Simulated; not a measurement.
The input, for the program:

```yaml
crystal:
  periodic: [false, false, false]
  atoms:
    - {symbol: N, position_ang: [0.000000, -0.294753, 1.597255]}
    - {symbol: O, position_ang: [0.000000, 0.427443, 0.529787]}
    - {symbol: Si, position_ang: [0.000000, -0.096502, -1.098380]}
basis:
  gaussian: {orbitals: cc-pVDZ}
total_charge: 1
magnetization: {spin_polarized: false, initial_magnetization: 4}
correlation: {method: sc_nevpt2, electrons: valence, active_space: {window: {electrons: 10, orbitals: 7}, states: [{multiplicity: 5, weights: [1, 1]}], root: 0}}
```

```sh
$ dft run in.yaml --threads 1 --pin off --events-out ev --progress --plain --max-ram 2393MiB
```

Question: Roughly how long does this take on 1 thread of Arm Neoverse V1, shared host, and how much host memory?

Answer: 9 s wall and 0.16 GiB.

```
842 factors; integrals over basis functions are off by at most 1.2e-7 eV
mean field evaluation 1: about -11361.2865 eV, gradient 4.1e1 eV
mean field evaluation 2: about -11361.4137 eV, gradient 4.1e1 eV
mean field evaluation 4: about -11366.0826 eV, gradient 1.5e1 eV
mean field evaluation 8: about -11367.1590 eV, gradient 9.8e-1 eV
mean field evaluation 16: about -11367.2012 eV, gradient 6.6e-6 eV
mean field evaluation 32: about -11365.3981 eV, gradient 9.4e0 eV
mean field evaluation 64: about -11366.8182 eV, gradient 4.7e-1 eV
mean field evaluation 96: about -11367.2011 eV, gradient 6.6e-2 eV
mean field evaluation 128: about -11367.1955 eV, gradient 6.5e-1 eV
mean field evaluation 160: about -11366.7840 eV, gradient 1.0e-3 eV
mean field -11367.20120997 eV, -417.7369395006 hartree, gradient 6.6e-6 eV, S^2 6.000000; 13 other end points of the search recorded, 0 dependent functions left out
reference -11367.20120997 eV, -417.7369395006 hartree; 16, 12 occupied and 30, 34 virtual orbitals, 842 factors
state -11366.37821747 eV, -417.7066950842 hartree
state -11364.76227655 eV, -417.6473103506 hartree
state -11366.37821747 eV, -417.7066950842 hartree; corrected -11375.65167978 eV, -418.0474885384 hartree
state -11364.76227655 eV, -417.6473103506 hartree; corrected -11373.54914118 eV, -417.9702216700 hartree
state -11366.25965173 eV, -417.7023378734 hartree
state -11364.69137711 eV, -417.6447048443 hartree
state -11366.25965173 eV, -417.7023378734 hartree; corrected -11375.52438270 eV, -418.0428104570 hartree
state -11364.69137711 eV, -417.6447048443 hartree; corrected -11372.46928970 eV, -417.9305378598 hartree
state -11366.37821747 eV, -417.7066950842 hartree; corrected -11375.65167978 eV, -418.0474885384 hartree
state -11364.76227655 eV, -417.6473103506 hartree; corrected -11373.54914118 eV, -417.9702216700 hartree
Total energy: -11375.65167978 eV, -418.0474885384 hartree
```

Before any correction even the lowest state lies above the reference determinant, by 0.82 eV, so the averaged orbitals or the space serve it badly.
